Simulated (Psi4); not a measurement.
**C2H4O+ (SMILES CC=[O+]): levels of theory compared**

Aim: a comparison of 3 runs (UHF/def2-SVP, UB3LYP/6-31G*, UMP2/6-31G) of C2H4O+. 

Program for the calculation: Psi4 1.11.

### Step 1. The structure to begin with

C2H4O+: 7 atoms, total charge +1, spin state doublet. SMILES: `CC=[O+]`. The coordinates come from a GFN2-xTB relaxation.

Bond lengths: C1–C2 1.476 Å, C2–O3 1.166 Å, C1–H4 1.100 Å, C1–H5 1.100 Å, C1–H6 1.091 Å, C2–H7 1.147 Å. Angles: C1–C2–O3 136.5°, C1–C2–H7 105.2°, O3–C2–H7 118.3°, C2–C1–H4 106.8°, C2–C1–H5 107.0°, C2–C1–H6 116.0°, H4–C1–H5 109.3°, H4–C1–H6 108.6°, H5–C1–H6 108.9°.

### Step 2. Energy and forces at UHF/def2-SVP (run 1)

File c2h4o.xyz:

```xyz
7
C2H4O
C     -0.500060     0.331700    -0.214080
C      0.658440    -0.467950     0.228750
O      1.270460    -1.370400    -0.184280
H     -1.353240    -0.358300    -0.288720
H     -0.259290     0.721750    -1.213740
H     -0.780750     1.164160     0.432190
H      0.964440    -0.020960     1.239880
```

File job.py:

```python
import psi4

psi4.set_memory(1600000000)
psi4.set_num_threads(1)
psi4.set_output_file('psi4.out', False)

with open('c2h4o.xyz') as f:
    atoms = ''.join(f.readlines()[2:])
geom = psi4.geometry('1 2\n' + atoms + 'symmetry c1')

psi4.set_options({
    'basis': 'def2-SVP',
    'reference': 'uhf',
    'puream': True,
    'e_convergence': 1e-09,
    'd_convergence': 1e-08,
    'scf_type': 'pk',
    'maxiter': 200,
})

E, wfn = psi4.gradient('hf', return_wfn=True)
print('gradient / Eh bohr^-1')
print(E.np.round(6))
print(f'energy = {wfn.energy():.10f} Eh')
```

The run is started by

```
$ python job.py
```

psi4.out:

```text
Psi4 1.11 release

gradient() will perform analytic gradient computation.

   => Loading Basis Set <=

    Name: DEF2-SVP
    Role: ORBITAL
    Keyword: BASIS

         ---------------------------------------------------------
                                   SCF
                              UHF Reference
                        1 Threads,   1525 MiB Core
         ---------------------------------------------------------

  ==> Geometry <==

    Molecular point group: c1
    Full point group: C1

[... 93 lines left out ...]
   @UHF iter   2:  -152.40650284104555   -7.27292e-02   4.45329e-03 DIIS/ADIIS
[... 7 lines left out ...]
   @UHF iter  10:  -152.45751270987523   -3.94195e-06   8.36136e-06 DIIS
[... 7 lines left out ...]
   @UHF iter  18:  -152.45751391427987   -1.94120e-11   1.67169e-08 DIIS
[... 44 lines left out ...]
    Final Occupation by Irrep:
[... 39 lines left out ...]
 Dipole Z            :          0.1238491            0.3799025            0.5037516
[... 48 lines left out ...]
  -Total Gradient:
     Atom            X                  Y                   Z
    ------   -----------------  -----------------  -----------------
       1        0.023231760961     0.003729048565     0.038026881087
       2        0.018109308580    -0.071196884521    -0.072397065801
       3       -0.019921884917     0.037018576891     0.023818049991
       4       -0.002213097259    -0.002797764703     0.004069644042
       5        0.005301040659     0.003272214088    -0.001530658832
       6       -0.011429596366     0.006883846804    -0.005556966919
       7       -0.013077531657     0.023090962875     0.013570116432

	total time  =          0 seconds =       0.00 minutes
```

Standard output:

```text
gradient / Eh bohr^-1
[[ 0.023232  0.003729  0.038027]
 [ 0.018109 -0.071197 -0.072397]
 [-0.019922  0.037019  0.023818]
 [-0.002213 -0.002798  0.00407 ]
 [ 0.005301  0.003272 -0.001531]
 [-0.01143   0.006884 -0.005557]
 [-0.013078  0.023091  0.01357 ]]
energy = -152.4575139143 Eh
```

Run time: 3 s. Hardware: 1 thread of Intel Xeon Platinum 8488C (Sapphire Rapids), shared host; peak memory 0.21 GiB.

### Step 3. A single-point energy at UB3LYP/6-31G(d) (spherical functions) (run 2)

File c2h4o.dat:

```
memory 1600 mb

molecule {
  1 2
  C
  C 1 1.47569
  O 2 1.16601 1 136.48251
  H 1 1.099812 2 106.82249 3 61.71752
  H 1 1.099741 4 109.30904 2 115.4916
  H 1 1.090615 5 108.92153 4 -118.54952
  H 2 1.147092 3 118.28212 1 179.81346
  units angstrom
  symmetry c1
}

set {
  basis                6-31G*
  reference            uks
  puream               true
  e_convergence        1e-09
  d_convergence        1e-08
  scf_type             pk
  dft_radial_points    99
  dft_spherical_points 590
  maxiter              200
}

E, wfn = energy('b3lyp', return_wfn=True)
oeprop(wfn, 'MAYER_INDICES', 'MULLIKEN_CHARGES', 'DIPOLE', title='B3LYP')
```

The run is started by

```
$ psi4 -n 1 c2h4o.dat c2h4o.out
```

c2h4o.out:

```text
Psi4 1.11 release

   => Loading Basis Set <=

    Name: 6-31G*
    Role: ORBITAL
    Keyword: BASIS

         ---------------------------------------------------------
                                   SCF
                              UKS Reference
                        1 Threads,   1525 MiB Core
         ---------------------------------------------------------

  ==> Geometry <==

    Molecular point group: c1
    Full point group: C1

    Geometry (in Angstrom), charge = 1, multiplicity = 2:

[... 141 lines left out ...]
                        Total Energy        Delta E     RMS |[F,P]|
[... 9 lines left out ...]
   @UKS iter   8:  -153.45096353501086   -2.84227e-06   6.33620e-06 DIIS
[... 16 lines left out ...]
   @S^2 Expected:                7.500000000E-01
[... 51 lines left out ...]
    DFT Exchange-Correlation Energy =     -16.6277345874282361
[... 48 lines left out ...]
 Dipole Z            :          3.3889795           -4.1043029           -0.7153234
[... 76 lines left out ...]
                 6                   7

    1     0.44800180686252     0.00671402256286
    2     0.00546528694204     0.26670261314220
    3     0.00152253249191     0.05763270704977
    4    -0.00414718018985     0.00053740099733
    5    -0.00408391454097     0.00036812245032
    6     0.00000000000000     0.00014008316065
    7     0.00014008316065     0.00000000000000

  Atomic Valences:

 #  #
 Irrep: 1
      1:    3.620414972796865
      2:    3.670886791820325
      3:    2.181981280649829
      4:    0.875778096585312
      5:    0.877036563567410
      6:    0.891112167715144
      7:    0.795560271058426

    Psi4 run time: 0:00:16.52
```

It took 18 s on 1 thread of Intel Xeon Platinum 8488C (Sapphire Rapids), shared host; peak memory 0.77 GiB.

### Step 4. The energy at UMP2/6-31G (run 3)

File calc.py:

```python
import psi4

psi4.set_memory('1600 MB')
psi4.set_num_threads(1)
psi4.core.set_output_file('c2h4o.out', False)

m = psi4.geometry("""
1 2
C     -0.500060     0.331700    -0.214080
C      0.658440    -0.467950     0.228750
O      1.270460    -1.370400    -0.184280
H     -1.353240    -0.358300    -0.288720
H     -0.259290     0.721750    -1.213740
H     -0.780750     1.164160     0.432190
H      0.964440    -0.020960     1.239880
units angstrom
symmetry c1
""")

psi4.set_options({
    'basis': '6-31G',
    'reference': 'uhf',
    'puream': True,
    'e_convergence': 1e-09,
    'd_convergence': 1e-08,
    'scf_type': 'pk',
    'num_frozen_docc': 3,
    'mp2_type': 'conv',
    'maxiter': 200,
})

energy_value, wavefunction = psi4.energy('mp2', return_wfn=True)
print(f'total energy {energy_value:.8f} hartree = {energy_value * 27.211386:.5f} eV')
for k, v in sorted(psi4.core.scalar_variables().items()):
    print(f'{k:45s} {v:18.10f}')
```

The run is started by

```
$ python calc.py
```

c2h4o.out:

```text
=> Loading Basis Set <=

    Name: 6-31G
    Role: ORBITAL
    Keyword: BASIS

         ---------------------------------------------------------
                                   SCF
                              UHF Reference
                        1 Threads,   1525 MiB Core
         ---------------------------------------------------------

  ==> Geometry <==

    Molecular point group: c1
    Full point group: C1

    Geometry (in Angstrom), charge = 1, multiplicity = 2:

[... 95 lines left out ...]
   @UHF iter   6:  -152.49639921955850   -4.25801e-03   3.43149e-04 DIIS/ADIIS
[... 10 lines left out ...]
   @UHF iter  17:  -152.49695183177653   -3.18892e-11   3.42060e-08 DIIS
[... 56 lines left out ...]
    Nuclear Repulsion Energy =             70.4376490280987042
[... 116 lines left out ...]
  LS_THC_WEIGHTS_TOLERANCE      => (empty)
[... 106 lines left out ...]
	MP2 Total Energy (a.u.)            :  -152.76164434941373
[... 2 lines left out ...]
	total time  =          0 seconds =       0.00 minutes
```

Standard output:

```text
total energy -152.76164435 hartree = -4156.85607 eV
CURRENT CORRELATION ENERGY                         -0.2646925176
CURRENT ENERGY                                   -152.7616443494
CURRENT REFERENCE ENERGY                         -152.4969518318
DD SOLVATION ENERGY                                 0.0000000000
HF KINETIC ENERGY                                 152.7362395419
HF POTENTIAL ENERGY                              -305.2331913737
HF TOTAL ENERGY                                  -152.4969518318
HF VIRIAL RATIO                                     1.9984333272
MP2 CORRELATION ENERGY                             -0.2646925176
MP2 DOUBLES ENERGY                                 -0.2646925176
MP2 OPPOSITE-SPIN CORRELATION ENERGY               -0.2013017478
MP2 SAME-SPIN CORRELATION ENERGY                   -0.0633907698
MP2 SINGLES ENERGY                                  0.0000000000
MP2 TOTAL ENERGY                                 -152.7616443494
NUCLEAR REPULSION ENERGY                           70.4376490281
ONE-ELECTRON ENERGY                              -339.0786388083
PCM POLARIZATION ENERGY                             0.0000000000
PE ENERGY                                           0.0000000000
SCF ITERATION ENERGY                             -152.4969518318
SCF ITERATIONS                                     19.0000000000
SCF TOTAL ENERGY                                 -152.4969518318
SCS(N)-MP2 CORRELATION ENERGY                      -0.1115677549
SCS(N)-MP2 TOTAL ENERGY                          -152.6085195867
SCS-MP2 CORRELATION ENERGY                         -0.2626923540
SCS-MP2 TOTAL ENERGY                             -152.7596441858
SCS-MP2-VDW CORRELATION ENERGY                     -0.2893616221
SCS-MP2-VDW TOTAL ENERGY                         -152.7863134539
SOS-MP2 CORRELATION ENERGY                         -0.2415620974
SOS-MP2 TOTAL ENERGY                             -152.7385139291
SOS-PI-MP2 CORRELATION ENERGY                      -0.2818224469
SOS-PI-MP2 TOTAL ENERGY                          -152.7787742787
TWO-ELECTRON ENERGY                               116.1440379484
```

It took 2.1 s on 1 thread of Intel Xeon Platinum 8488C (Sapphire Rapids), shared host; peak memory 0.19 GiB.

### Step 5. All runs side by side

| run | level | task | frozen core orbitals | mp2 type | energy (Eh) | HOMO energy (eV) | LUMO energy (eV) | ⟨S²⟩ | wall time |
| --- | --- | --- | --- | --- | --- | --- | --- | --- | --- |
| 1 | UHF/def2-SVP | gradient | 0 | – | -152.457514 | -20.92 | -6.73 | 0.784 | 3 s |
| 2 | UB3LYP/6-31G* (spherical functions) | energy | 0 | – | -153.450964 | -16.69 | -12.85 | 0.757 | 18 s |
| 3 | UMP2/6-31G | energy | 3 | conv | -152.761644 | -20.86 | -6.69 | 0.790 | 2.1 s |

### Step 6. Outcome

```
                                                         quantity          value
                                              run 3: total energy  -152.76164 Eh
run 3: HOMO energy (Hartree–Fock orbitals) (highest over α and β)      -20.86 eV
 run 3: LUMO energy (Hartree–Fock orbitals) (lowest over α and β)       -6.69 eV
               run 3: correlation energy (3 core orbitals frozen)     -264.7 mEh
                                                      run 3: ⟨S²⟩          0.790
```

What this shows: All runs together took 23 s, the longest 18 s.
